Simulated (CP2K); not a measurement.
# CH6AlN (SMILES N[CH2][AlH2]), run twice

Wanted: energy and forces of CH6AlN, PM3.

The results are computed with CP2K 2026.2.

3 further runs of the same task are left out: 3 set aside as unsound or not needed.

**1. Starting point**

CH6AlN: 9 atoms, total charge 0, spin state singlet. As SMILES, `N[CH2][AlH2]`. Geometry: a rough force-field guess. This is one conformer, not always the lowest.

Bond lengths: N1–C2 1.395 Å, C2–Al3 1.988 Å, N1–H4 1.003 Å, N1–H5 1.088 Å, C2–H6 1.127 Å, C2–H7 1.125 Å, Al3–H8 1.605 Å, Al3–H9 1.661 Å. Some angles: N1–C2–Al3 108.8°, N1–C2–H6 110.4°, N1–C2–H7 111.0°, Al3–C2–H6 109.0°, Al3–C2–H7 109.8°, C2–N1–H4 109.8°, C2–N1–H5 109.7°, C2–Al3–H8 116.5°, C2–Al3–H9 116.9°, H6–C2–H7 107.8°.

**2. Try one**

Contents of job.inp:

```
&GLOBAL
  PROJECT_NAME job
  RUN_TYPE ENERGY_FORCE
  PRINT_LEVEL MEDIUM
&END GLOBAL

&FORCE_EVAL
  METHOD QS
  &DFT
    CHARGE 1
    &QS
      METHOD PM3
      EPS_DEFAULT 1.0E-10
      &SE
        &COULOMB
          CUTOFF [angstrom] 50
          RC_RANGE [angstrom] 0
        &END COULOMB
        &EXCHANGE
          CUTOFF [angstrom] 50
          RC_RANGE [angstrom] 0
        &END EXCHANGE
      &END SE
    &END QS
    &POISSON
      PERIODIC NONE
      POISSON_SOLVER ANALYTIC
    &END POISSON
    &SCF
      SCF_GUESS ATOMIC
      EPS_SCF 1.0E-07
      MAX_SCF 100
      &DIAGONALIZATION
        ALGORITHM STANDARD
      &END DIAGONALIZATION
      &MIXING
        METHOD DIRECT_P_MIXING
        ALPHA 0.4
      &END MIXING
    &END SCF
    &PRINT
      &MOMENTS
        PERIODIC F
        REFERENCE COM
        MAX_MOMENT 1
      &END MOMENTS
      &MO ON
        ENERGIES T
        OCCUPATION_NUMBERS T
        NDIGITS 6
        &EACH
          QS_SCF 0
        &END EACH
        ADD_LAST NUMERIC
      &END MO
      &HIRSHFELD OFF
      &END HIRSHFELD
    &END PRINT
  &END DFT
  &SUBSYS
    &CELL
      ABC 10.3 12 12.2
      PERIODIC NONE
    &END CELL
    &COORD
      N     -0.954600     0.717100    -0.767400
      C      0.302900     0.390200    -0.258400
      Al     0.081400    -0.988600     1.156900
      H     -1.296300    -0.033400    -1.339200
      H     -0.863000     1.541600    -1.471700
      H      0.795000     1.300000     0.189600
      H      0.976900    -0.001300    -1.069000
      H      0.647400    -2.452700     0.824300
      H      0.398800    -0.519100     2.717800
    &END COORD
    &TOPOLOGY
      &CENTER_COORDINATES
      &END CENTER_COORDINATES
    &END TOPOLOGY
  &END SUBSYS
  &PRINT
    &FORCES ON
    &END FORCES
  &END PRINT
&END FORCE_EVAL
```

The run is started by

```sh
$ OMP_NUM_THREADS=1 cp2k.psmp -i job.inp > job.out 2>&1
```

What it wrote:

```text
CP2K| version string:                                       CP2K version 2026.2
 CP2K| Input file name                                                   job.inp

[... 33 lines left out ...]
 SEMIEMPIRICAL|                            Exchange Integral cutoff/taper values
 SEMIEMPIRICAL| Cutoff [a.u.]                                             94.486
 SEMIEMPIRICAL| Taper  [a.u.]                                             94.486
 SEMIEMPIRICAL| Range  [a.u.]                                              0.000

 *******************************************************************************
 *   ___                                                                       *
 *  /   \                                                                      *
 * [ABORT]                                                                     *
 *  \___/            Use the LSD option for an odd number of electrons         *
 *    |                                                                        *
 *  O/|                                                                        *
 * /| |                                                                        *
 * / \                                                   qs_environment.F:2033 *
 *******************************************************************************

 ===== Routine Calling Stack =====

            2 qs_init_subsys
            1 CP2K
```

Run time: 0.8 s. Hardware: 1 thread of Intel Xeon 6975P-C (Granite Rapids), shared host; peak memory 0.17 GiB.

**3. What went wrong**

The program refused the input.

The log says `\___/            Use the LSD option for an odd number of electrons`. What is wrong: the electron count doesn't fit the spin or reference typed: an even count needs an odd multiplicity, an odd count an even one. To mend it: charge 0 in place of 1. That is the species meant; for the charge typed, the multiplicity would have to change.

**4. Second attempt**

Contents of qs.inp:

```
&force_eval
  method QS
  &dft
    &qs
      method PM3
      eps_default 1.0E-10
      &se
        &coulomb
          cutoff [angstrom] 50
          rc_range [angstrom] 0
        &end coulomb
        &exchange
          cutoff [angstrom] 50
          rc_range [angstrom] 0
        &end exchange
      &end se
    &end qs
    &poisson
      periodic NONE
      poisson_solver ANALYTIC
    &end poisson
    &scf
      scf_guess ATOMIC
      eps_scf 1.0E-07
      max_scf 100
      &diagonalization
        algorithm STANDARD
      &end diagonalization
      &mixing
        method DIRECT_P_MIXING
        alpha 0.4
      &end mixing
    &end scf
    &print
      &moments
        periodic F
        reference COM
        max_moment 1
      &end moments
      &mo ON
        energies T
        occupation_numbers T
        ndigits 6
        &each
          qs_scf 0
        &end each
        add_last NUMERIC
      &end mo
      &hirshfeld OFF
      &end hirshfeld
    &end print
  &end dft
  &subsys
    &cell
      abc 10.3 12 12.2
      periodic NONE
    &end cell
    &coord
      N     -0.954600     0.717100    -0.767400
      C      0.302900     0.390200    -0.258400
      Al     0.081400    -0.988600     1.156900
      H     -1.296300    -0.033400    -1.339200
      H     -0.863000     1.541600    -1.471700
      H      0.795000     1.300000     0.189600
      H      0.976900    -0.001300    -1.069000
      H      0.647400    -2.452700     0.824300
      H      0.398800    -0.519100     2.717800
    &end coord
    &topology
      &center_coordinates
      &end center_coordinates
    &end topology
  &end subsys
  &print
    &forces ON
    &end forces
  &end print
&end force_eval
&global
  project qs
  run_type ENERGY_FORCE
  print_level MEDIUM
&end global
```

The run is started by

```sh
$ OMP_NUM_THREADS=1 cp2k.psmp qs.inp > qs.out
```

What it wrote:

```text
CP2K| version string:                                       CP2K version 2026.2
[...]
 GLOBAL| Method name                                                        CP2K
[...]
 GLOBAL| Run type                                                   ENERGY_FORCE
[...]
                             - Atoms:                                          9
[...]
                             - Spherical basis functions:                     18
[...]
 Number of electrons:                                                         18
[...]
     1 P_Mix/Diag. 0.40E+00    0.0     0.77207380       -10.9957215949 -1.10E+01
[...]
    26 DIIS/Diag.  0.52E-07    0.0     0.00000004       -15.4383930094 -8.88E-14
  *** SCF run converged in    26 steps ***
  Core-core repulsion energy [eV]:                            816.17840014894148
  Core Hamiltonian energy [eV]:                              -622.56384607317841
  Two-electron integral energy [eV]:                        -1227.42918476750856
  Electronic energy [eV]:                                   -1236.27843845693292
  Total energy [eV]:                                         -420.10003830799127
  Atomic reference energy [eV]:                               423.46216673047053
  Heat of formation [kcal/mol]:                                77.53252944645899
[...]
 SE_DIPOLE| Moment [Debye]          0.64123931       0.42478851       0.87610021
 SE_DIPOLE| Derivative [a.u.]       0.00000000       0.00000000       0.00000000
 ENERGY| Total FORCE_EVAL ( QS ) energy [hartree]            -15.438393009430619
 FORCES| Atomic forces [hartree/bohr]
 FORCES|   Atom     x               y               z               |f|
 FORCES|      1 -3.95852214E-02  3.11041436E-02 -3.90306181E-02   6.37012296E-02
 FORCES|      2  6.06739004E-02 -1.65382027E-02  2.10457187E-02   6.63155835E-02
 FORCES|      3  1.56054579E-02  2.69989194E-02 -1.03442779E-02   3.28553808E-02
 FORCES|      4 -1.20286183E-04 -3.41221064E-04  6.21738309E-03   6.22790118E-03
 FORCES|      5 -6.48208356E-03 -3.42049008E-02  3.51523813E-02   4.94740595E-02
 FORCES|      6 -6.74247743E-03 -1.55257887E-02 -5.39653282E-03   1.77660824E-02
 FORCES|      7 -1.93766171E-03  4.21201794E-03  1.48567571E-02   1.55633820E-02
 FORCES|      8 -1.15207901E-02  1.43150243E-02  4.92419402E-03   1.90235699E-02
 FORCES|      9 -9.89083789E-03 -1.00199919E-02 -2.74250054E-02   3.08279067E-02
 FORCES| Sum     1.45716772E-16 -1.11022302E-16 -5.55111512E-17
 FORCES| Total atomic force                                       1.91417912E-16
[...]
```

Run time: 0.88 s. Hardware: 1 thread of Intel Xeon 6975P-C (Granite Rapids), shared host; peak memory 0.18 GiB.

**5. Results**

Level: PM3.

| quantity | value |
| --- | --- |
| total energy | -15.43839 Eh |
| dipole moment | 1.17 D |
| HOMO energy | -8.90 eV |
| heat of formation at this unrelaxed shape | 77.5 kcal/mol |
| largest force on an atom | 3.410 eV/Å |

**Reading.** The largest force is 3.41 eV/Å: the shape isn't a stationary point for this species at this level.
